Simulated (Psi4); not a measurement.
# wB97X/cc-pVDZ run of C3H7N (SMILES C1CNC1)

Aim: the energy change on altering one bond length of C3H7N at wB97X/cc-pVDZ, from 2 runs. 

Program for the calculation: Psi4 1.11.

1 further run of the same task is left out (set aside as unsound or not needed).

## 1. Starting point

C3H7N has 11 atoms, charge 0, and is taken as a singlet. As SMILES, `C1CNC1`. Geometry: relaxed at PBE0-D4/def2-TZVP.

Bond lengths: C1–C2 1.537 Å, C2–N3 1.472 Å, C1–C4 1.537 Å, N3–C4 1.472 Å, C1–H5 1.090 Å, C1–H6 1.089 Å, C2–H7 1.099 Å, C2–H8 1.093 Å, N3–H9 1.012 Å, C4–H10 1.099 Å, C4–H11 1.093 Å. Some angles: C1–C2–N3 88.6°, C2–C1–C4 85.6°, C2–N3–C4 90.4°, C1–C4–N3 88.6°, C1–C2–H7 111.6°, C1–C2–H8 118.0°, N3–C2–H7 114.1°, N3–C2–H8 114.8°, C2–C1–H5 112.1°, C2–C1–H6 117.8°.

## 2. A single-point energy at wB97X/cc-pVDZ

c3h7n.xyz

```xyz
11
C3H7N
C     -0.695400     0.475810    -0.497970
C     -0.594330    -0.329730     0.806540
N      0.647910    -0.931170     0.296130
C      0.802540     0.175340    -0.661540
H     -1.300640    -0.032390    -1.248690
H     -0.999030     1.519150    -0.427920
H     -0.450250     0.325550     1.676690
H     -1.391130    -1.043390     1.031510
H      1.395250    -1.041810     0.969150
H      1.423960     1.003210    -0.293070
H      1.161100    -0.120580    -1.650830
```

c3h7n.py

```python
import psi4

psi4.set_memory('1600 MB')
psi4.set_num_threads(1)
psi4.set_output_file('output.dat', False)

with open('c3h7n.xyz') as f:
    atoms = ''.join(f.readlines()[2:])
geom = psi4.geometry('0 1\n' + atoms + 'symmetry c1\nno_reorient\nno_com')

psi4.set_options({
    'basis': 'cc-pVDZ',
    'reference': 'rks',
    'puream': True,
    'e_convergence': 1e-09,
    'd_convergence': 1e-08,
    'scf_type': 'pk',
    'dft_radial_points': 99,
    'dft_spherical_points': 590,
})

result, w = psi4.energy('WB97X', return_wfn=True)
psi4.oeprop(w, 'DIPOLE', 'MULLIKEN_CHARGES', 'MAYER_INDICES')
print(f'total energy {result:.8f} hartree = {result * 27.211386:.5f} eV')
```

Launch:

```console
python c3h7n.py
```

output.dat, cut to the lines that bear on the results:

```text
[...]
  Running in c1 symmetry.
[...]
  Nuclear repulsion =  129.351746507173630
[...]
  Multiplicity = 1
[...]
  Nalpha       = 16
  Nbeta        = 16
[...]
    Number of basis functions: 91
[...]
   @RKS iter   1:  -173.04857436109788   -1.82222e-01   5.84840e-03 DIIS/ADIIS
[...]
   @RKS iter  11:  -173.20275214030309   -1.76499e-11   7.87778e-09 DIIS
[...]
    Orbital Energies [Eh]
    ---------------------
    Doubly Occupied:
       1A    -14.380046     2A    -10.286139     3A    -10.286135
       4A    -10.263526     5A     -1.058272     6A     -0.841291
       7A     -0.794621     8A     -0.672115     9A     -0.625493
      10A     -0.591181    11A     -0.504062    12A     -0.486769
      13A     -0.464464    14A     -0.430826    15A     -0.417688
      16A     -0.320111
[...]
  @RKS Final Energy:  -173.20275214030309
   => Energetics <=
    Nuclear Repulsion Energy =            129.3517465071736297
    One-Electron Energy =                -488.5848238062854989
    Two-Electron Energy =                 203.7379788602135591
    DFT Exchange-Correlation Energy =     -17.7076537014047801
    Empirical Dispersion Energy =           0.0000000000000000
    VV10 Nonlocal Energy =                  0.0000000000000000
    Total Energy =                       -173.2027521403030903
[...]
 Multipole Moments:
 ------------------------------------------------------------------------------------
     Multipole            Electronic (a.u.)      Nuclear  (a.u.)        Total (a.u.)
 ------------------------------------------------------------------------------------
 L = 1.  Multiply by 2.5417464519 to convert [e a0] to [Debye]
 Dipole X            :         -2.6636044            2.7429186            0.0793142
 Dipole Y            :          7.9153505           -7.5209777            0.3943728
 Dipole Z            :          0.1886030            0.0225444            0.2111475
 Magnitude           :                                                    0.4543169
[...]
  Mulliken Charges: (a.u.)
   Center  Symbol    Alpha    Beta     Spin     Total
       1     C     3.04176  3.04176  0.00000 -0.08353
       2     C     2.96388  2.96388  0.00000  0.07225
       3     N     3.62400  3.62400  0.00000 -0.24800
       4     C     2.96388  2.96388  0.00000  0.07225
       5     H     0.48301  0.48301  0.00000  0.03398
       6     H     0.48901  0.48901  0.00000  0.02199
       7     H     0.49645  0.49645  0.00000  0.00711
       8     H     0.48900  0.48900  0.00000  0.02201
       9     H     0.46358  0.46358  0.00000  0.07284
      10     H     0.49645  0.49645  0.00000  0.00711
      11     H     0.48900  0.48900  0.00000  0.02201
[...]
```

The script printed:

```text
total energy -173.20275214 hartree = -4713.08694 eV
```

It took 41 s on 1 thread of Intel Xeon at 2.70GHz, shared host; peak memory 0.97 GiB.

## 3. The distorted shape: energy and gradient at wB97X/cc-pVDZ

calc.in

```
memory 1.6 GB

molecule m {
  0 1
  C
  C 1 1.536508
  N 2 1.471533 1 88.5859
  C 3 1.471532 2 90.40728 1 19.95255
  H 1 1.090029 2 112.13705 3 93.008
  H 1 1.088879 5 109.6458 2 -132.803
  H 2 1.098777 3 114.06269 4 -93.15591
  H 2 1.257 7 108.7817 3 129.61239
  H 3 1.011788 4 115.94491 1 -139.29442
  H 4 1.098773 3 114.06285 9 -26.18581
  H 4 1.093082 10 108.78154 3 -129.61212
  units angstrom
  symmetry c1
}

set {
  puream true
  e_convergence 1e-09
  d_convergence 1e-08
  scf_type pk
  dft_radial_points 99
  dft_spherical_points 590
}

e, wfn = gradient('wb97x/cc-pVDZ', return_wfn=True)
oeprop(wfn, 'QUADRUPOLE', 'DIPOLE', 'WIBERG_LOWDIN_INDICES', title='WB97X')
print_variables()
```

Launch:

```console
psi4 -i calc.in -o calc.out -n 1
```

calc.out, cut to the lines that bear on the results:

```text
[...]
  Running in c1 symmetry.
[...]
  Nuclear repulsion =  128.694817545340584
[...]
  Multiplicity = 1
[...]
  Nalpha       = 16
  Nbeta        = 16
[...]
    Number of basis functions: 91
[...]
   @RKS iter   1:  -173.03476761436343   -2.40767e-01   5.88731e-03 DIIS/ADIIS
[...]
   @RKS iter  12:  -173.19195526549535   -2.47269e-12   4.66023e-09 DIIS
[...]
    Orbital Energies [Eh]
    ---------------------
    Doubly Occupied:
       1A    -14.383274     2A    -10.302339     3A    -10.288366
       4A    -10.265601     5A     -1.060494     6A     -0.843143
       7A     -0.788941     8A     -0.669530     9A     -0.627061
      10A     -0.581798    11A     -0.505445    12A     -0.482925
      13A     -0.464656    14A     -0.432717    15A     -0.413119
      16A     -0.320875
[...]
  @RKS Final Energy:  -173.19195526549535
   => Energetics <=
    Nuclear Repulsion Energy =            128.6948175453405838
    One-Electron Energy =                -487.2606588176190598
    Two-Electron Energy =                 203.0400489958978483
    DFT Exchange-Correlation Energy =     -17.6661629891147172
    Empirical Dispersion Energy =           0.0000000000000000
    VV10 Nonlocal Energy =                  0.0000000000000000
    Total Energy =                       -173.1919552654953520
[...]
  -Total Gradient:
     Atom            X                  Y                   Z
    ------   -----------------  -----------------  -----------------
       1        0.000558722376     0.001358586023    -0.002878384614
       2        0.050354356746    -0.018308741353    -0.026284708255
       3        0.005777964586    -0.003611534445     0.001628777229
       4        0.001532719511    -0.002658319132    -0.003744663879
       5        0.005167924845    -0.000046274632     0.002226440318
       6       -0.003721064071    -0.004394553606     0.002591272666
       7       -0.002029967461    -0.003617840626    -0.003886873233
       8       -0.051034503271     0.025247076993     0.029615421918
       9       -0.003668289667     0.001605353289    -0.003713214328
      10       -0.005425391665     0.000409805278     0.000754342619
      11        0.002466063653     0.003998183609     0.003714487359
[...]
```

Run time: 59 s. Hardware: 1 thread of Intel Xeon at 2.70GHz, shared host; peak memory 0.97 GiB.

## 4. What came out

At wB97X/cc-pVDZ:

| quantity | value |
| --- | --- |
| first shape: total energy | -173.20275 Eh |
| first shape: dipole moment | 1.15 D |
| first shape: HOMO energy | -8.71 eV |
| first shape: LUMO energy | 4.07 eV |
| first shape: HOMO–LUMO gap | 12.78 eV |
| distorted shape: total energy | -173.19196 Eh |
| distorted shape: dipole moment | 1.25 D |
| distorted shape: HOMO energy | -8.73 eV |
| distorted shape: LUMO energy | 3.97 eV |
| distorted shape: HOMO–LUMO gap | 12.70 eV |
| distorted shape: largest force on an atom | 3.300 eV/Å |
| energy change with the C2–H8 bond stretched from 1.093 to 1.257 Å | 0.294 eV |

**Reading.** With the C2–H8 bond stretched from 1.093 to 1.257 Å the energy rises by 0.29 eV (28.3 kJ/mol). The first shape isn't relaxed at this level, so the change isn't measured from a minimum. Mulliken charges (first shape) run from -0.25 on N3 to +0.07 on H9.
